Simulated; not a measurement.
Input (PBE0/def2-SVP):

Input:
```yaml
crystal:
  periodic: [false, false, false]
  atoms:
    - {symbol: Si, position_ang: [0.21612307, 0.20976238, 0.22258598]}
    - {symbol: F, position_ang: [-0.72085928, -0.74673103, 1.07691475]}
    - {symbol: F, position_ang: [-0.71439787, 1.11947221, -0.68804678]}
    - {symbol: F, position_ang: [1.09906570, -0.69903821, -0.73511283]}
basis:
  gaussian:
    orbitals: def2-SVP
hamiltonian:
  xc: {name: PBE0}
magnetization: {spin_polarized: true, initial_magnetization: 1}
```

Output:

```
Functional definition: PBE0
integrals: 0.01 GiB planned
550 factors; integrals over basis functions are off by at most 4.3e-4 eV
mean field: 0.26 GiB planned
mean field evaluation 1: about -16007.9241 eV, gradient 3.3e1 eV
mean field evaluation 2: about -16004.1524 eV, gradient 4.9e1 eV
mean field evaluation 4: about -16011.2984 eV, gradient 7.0e-1 eV
mean field evaluation 8: about -16011.3264 eV, gradient 1.3e-2 eV
mean field evaluation 16: about -16011.3264 eV, gradient 9.3e-6 eV
mean field -16011.32644028 eV, -588.4053938135 hartree, gradient 9.3e-6 eV, S^2 0.751079; 0 other end points of the search recorded, 0 dependent functions left out
reference -16011.32646065 eV, -588.4053945619 hartree; 21, 20 occupied and 39, 40 virtual orbitals, 550 factors
Total energy: -16011.32646065 eV, -588.4053945619 hartree
```

It need not be the lowest isomer of its formula.
